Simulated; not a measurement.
Molecule: C₇H₁₅, charge 0, multiplicity 2. It need not be the lowest isomer of its formula. 
Structure (B3LYP-D3(BJ)/def2-TZVP minimum search):
SMILES: C[C](C)C(C)(C)C
```xyz
22

C      1.5844    -1.0634    -0.8356
C      0.8642    -0.2282     0.1720
C      1.6842     0.7021     1.0049
C     -0.6188     0.0418    -0.0065
C     -1.3628    -1.2154    -0.4856
C     -0.8064     1.1553    -1.0644
C     -1.2655     0.5059     1.3088
H      1.1004    -2.0263    -1.0088
H      1.6439    -0.5680    -1.8186
H      2.6107    -1.2578    -0.5212
H      1.2637     0.8596     1.9997
H      1.7722     1.7008     0.5466
H      2.7003     0.3245     1.1283
H     -2.4336    -1.0130    -0.5538
H     -1.0264    -1.5369    -1.4715
H     -1.2190    -2.0447     0.2101
H     -0.3879     0.8576    -2.0274
H     -1.8681     1.3686    -1.2115
H     -0.3188     2.0805    -0.7526
H     -2.3400     0.6406     1.1701
H     -0.8570     1.4573     1.6499
H     -1.1164    -0.2316     2.1002
```
Charge 0, spin multiplicity 2.


Quantity: enthalpy of formation at 298 K (from the atomisation energy, B3LYP-D3(BJ)/def2-TZVP harmonic zero-point and thermal terms from the program, and the atoms' enthalpies of formation in the G2/97 table; no spin-orbit terms, and no core term in the frozen-core levels), in kcal/mol. Valence correlation only, unless marked. UHF or UKS for open shells. No spin-orbit coupling. Non-relativistic. The coupled-cluster limit lacks core correlation, which all-electron functionals hold. CBS(X,Y): correlation extrapolated as X^-3; Hartree-Fock from the larger set. [CCSD(T)-MP2]/basis is that difference in the basis named.

```json
[
 {"level": "r2SCAN0-D4/def2-TZVPD", "program": "unnamed code + dftd4", "enthalpy of formation at 298 K (kcal/mol)": "6.7", "minus last row": "7.9"},
 {"level": "HSE06-D3(BJ)/def2-TZVPD", "program": "unnamed code + dftd3", "enthalpy of formation at 298 K (kcal/mol)": "-17.7", "minus last row": "-16.5"},
 {"level": "LC-wPBE-D3(BJ)/def2-TZVPD", "program": "unnamed code + dftd3", "enthalpy of formation at 298 K (kcal/mol)": "-11.6", "minus last row": "-10.4"},
 {"level": "MP2/STO-3G", "program": "unnamed code", "enthalpy of formation at 298 K (kcal/mol)": "-88.1", "minus last row": "-86.9"},
 {"level": "SCS-MP2/6-31G*", "program": "unnamed code", "enthalpy of formation at 298 K (kcal/mol)": "168.2", "minus last row": "169.4"},
 {"level": "CCSD(T)/STO-3G", "program": "unnamed code", "enthalpy of formation at 298 K (kcal/mol)": "-117.3", "minus last row": "-116.1"},
 {"level": "RI-MP2/CBS(cc-pVTZ,cc-pVQZ)+[CCSD(T)-MP2]/cc-pVTZ", "program": "unnamed code", "enthalpy of formation at 298 K (kcal/mol)": "-1.2", "minus last row": "0.0"}
]
```
